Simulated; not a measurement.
Rock-salt SrS was calculated with revPBE (plane waves, PAW).

Settings: plane-wave cutoff 520 eV, 10×10×10 k mesh, Fermi–Dirac smearing 0.01 eV, scalar-relativistic PAW data made under PBE.

Cell (relaxed at this level):

```cif
data_S4Sr4
_chemical_formula_sum 'Sr4 S4'
_space_group_name_H-M_alt 'Fm-3m'
_space_group_IT_number 225
_space_group_name_Hall '-F 4 2 3'
_cell_length_a 6.11558
_cell_length_b 6.11558
_cell_length_c 6.11558
_cell_angle_alpha 90.000
_cell_angle_beta 90.000
_cell_angle_gamma 90.000
loop_
_atom_site_label
_atom_site_type_symbol
_atom_site_symmetry_multiplicity
_atom_site_Wyckoff_symbol
_atom_site_fract_x
_atom_site_fract_y
_atom_site_fract_z
_atom_site_occupancy
Sr1 Sr 4 a 0.00000 0.00000 0.00000 1
S1 S 4 b 0.50000 0.50000 0.50000 1
```
(The calculation used a cell of 2 atoms; values per cell refer to that cell.)

### Question
Estimate the smallest direct gap on the k points sampled, direct gap at Γ, bulk modulus, band gap and pressure derivative B′ of the bulk modulus that the calculation returns.

### Answer

* **smallest direct gap on the k points sampled**: 3.13 eV
* **direct gap at Γ**: 3.59 eV
* **bulk modulus**: 44.7 GPa
* **band gap**: 2.68 eV
* **pressure derivative B′ of the bulk modulus**: 4.3

Spin–orbit coupling is not included.

The computed numbers hold no vibrational or temperature effects.
